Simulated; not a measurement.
Species: o=c=s, COS (charge 0, singlet). SMILES: O=C=S
Geometry: optimised at B3LYP-D3(BJ)/def2-TZVP.

Wanted: vertical triplet-singlet gap, E(triplet) - E(singlet), in eV. Terms: open shells spin-unrestricted; spin-orbit terms left out; non-relativistic; six Cartesian d functions in 6-31G* and its kin unless marked 5d; no dispersion term unless named; each state is the SCF solution reached for its charge and spin. Ab initio and DFT rows: single points at B3LYP-D3(BJ) geometries. Levels can end on unlike triplets.

```
species            coefficient  E at HF/6-31G*, Eh  E at PBE/def2-TZVPD, Eh
-----------------  -----------  ---------------------------  --------------------------------
charge 0, triplet           +1                   -510.09465                        -511.13527
charge 0, singlet           -1                   -510.25931                        -511.31841
```

 1 Eh = 27.2114 eV.

Q: Compute it at each level from the table.

A: 
- HF/6-31G*: the sum of coefficient times E is 0.16466 Eh, or 4.481 eV. Result: 4.48 eV.
- PBE/def2-TZVPD: the sum of coefficient times E is 0.18314 Eh, or 4.983 eV. Result: 4.98 eV.
